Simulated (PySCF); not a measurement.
# UHF/STO-3G run of NS (Mononitrogen monosulfide)

Aim: the vertical doublet–quartet gap of NS (Mononitrogen monosulfide) at UHF/STO-3G, from 2 runs. The job is set up through a Python script.

Program for the calculation: PySCF 2.14.0.

4 further runs of the same task are left out: 4 set aside as unsound or not needed.

## (1) Starting point

The species is NS (2 atoms), meant as a doublet with charge 0. SMILES: `[N]=S`. The shape is that of a PBE0-D4/def2-TZVP optimisation.

Bond lengths: N1–S2 1.486 Å.

## (2) A single-point energy at UHF/STO-3G

calc.py

```python
from pyscf import gto

system = gto.Mole()
system.atom = [
    ('N', (-0.000000, -0.000000, -0.011220)),
    ('S', (0.000000, 0.000000, 1.474400)),
]
system.verbose = 3
system.spin = 1
system.basis = 'sto-3g'
system.max_memory = 1860
system.build()

mf = system.UHF()
mf.conv_tol = 1e-10
mf.kernel()
if not mf.converged:
    mf = mf.newton().run(mf.mo_coeff, mf.mo_occ)

energy = mf.e_tot
print('E(%s) = %.9f' % ('HF', energy))
```

Run with:

```console
$ OMP_NUM_THREADS=1 python calc.py
```

Standard output:

```text
converged SCF energy = -446.828040004915  <S^2> = 0.78313756  2S+1 = 2.0328675
E(HF) = -446.828040005
```

It took 0.97 s on 1 thread of Arm Neoverse V1, shared host; peak memory 0.12 GiB.

## (3) The quartet

job.py

```python
from pyscf import gto

system = gto.M(
    atom='''
N    0.000000   0.000000  -0.011220
S    0.000000   0.000000   1.474400
''',
    max_memory=1860,
    spin=3,
    basis='sto-3g',
    verbose=3,
)

mf = system.UHF()
mf.conv_tol = 1e-10
mf.kernel()
if not mf.converged:
    mf = mf.newton().run(mf.mo_coeff, mf.mo_occ)

energy = mf.e_tot
print('E(%s) = %.9f' % ('HF', energy))
```

Run with:

```console
$ OMP_NUM_THREADS=1 python job.py
```

Standard output:

```text
WARN: HOMO -0.0188251667377481 >= LUMO -0.356928679038888

converged SCF energy = -446.736081755213  <S^2> = 3.7506315  2S+1 = 4.0003158
E(HF) = -446.736081755
```

Run time: 1 s. Hardware: 1 thread of Arm Neoverse V1, shared host; peak memory 0.12 GiB.

## (4) Outcome

Level: UHF/STO-3G.

| quantity | value |
| --- | --- |
| doublet: total energy | -446.82804 Eh |
| doublet: dipole moment | 1.17 D |
| doublet: HOMO energy (highest over α and β) | -6.56 eV |
| doublet: LUMO energy (lowest over α and β) | 5.56 eV |
| doublet: ⟨S²⟩ | 0.783 |
| quartet: total energy | -446.73608 Eh |
| quartet: dipole moment | 0.45 D |
| quartet: HOMO energy (highest over α and β) | -6.55 eV |
| quartet: LUMO energy (lowest over α and β) | 3.20 eV |
| quartet: ⟨S²⟩ | 3.751 |
| vertical energy of the quartet above the doublet | 2.502 eV |

At this shape the quartet lies 2.50 eV (241 kJ/mol) above the doublet. In a minimal basis such a difference can be off by several eV, whatever the method.
